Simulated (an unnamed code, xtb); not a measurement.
## C2HF2−: where a starting geometry ends

The starting geometry of this gas-phase singlet has its atoms placed at random.

```xyz
5

C     0.4799   -0.9267    0.1230
C    -0.1373    0.2993    0.0097
F     0.7011   -0.0535    1.3224
F    -0.3906   -1.1962   -0.6002
H     0.3567    0.7539   -1.0507
```

Problem. One run relaxed it with r2SCAN-D4/def2-SVPD. What is a likely outcome?

Solution. It ends as `F/[C-]=C/F`. Distances that change by over a tenth: C1–F4 (1.16 → 1.45 Å), C2–H5 (1.25 → 1.10 Å). Contacts that open: C1–F3 (1.50 → 2.38 Å). Contacts that close: C2–F3 (1.60 → 1.40 Å).

The energy falls by 10.90 eV over 14 steps:

| step | E − E(last) (eV) |
| --- | --- |
| 1 | 10.903 |
| 2 | 5.894 |
| 4 | 3.219 |
| 5 | 2.531 |
| 7 | 1.065 |
| 8 | 0.287 |
| 10 | 0.003 |
| 11 | 0.001 |
| 13 | 0.000 |
| 14 | 0.000 |

Final geometry (Å):

```xyz
5

C     0.0330   -1.2170    0.1684
C     0.3489    0.0896    0.1495
F     0.9120    0.6880    1.2819
F    -0.5220   -1.5175   -1.1416
H     0.2379    0.8337   -0.6540
```

From the same start GFN2-xTB ends elsewhere, in pieces: C2HF + F.

From so rough a start the end depends on the optimiser's path, so another program may land elsewhere. No frequencies were run, so the end isn't proven a minimum. Run with the unnamed code, 53 s on 1 thread of Arm Neoverse N1, on a shared host.
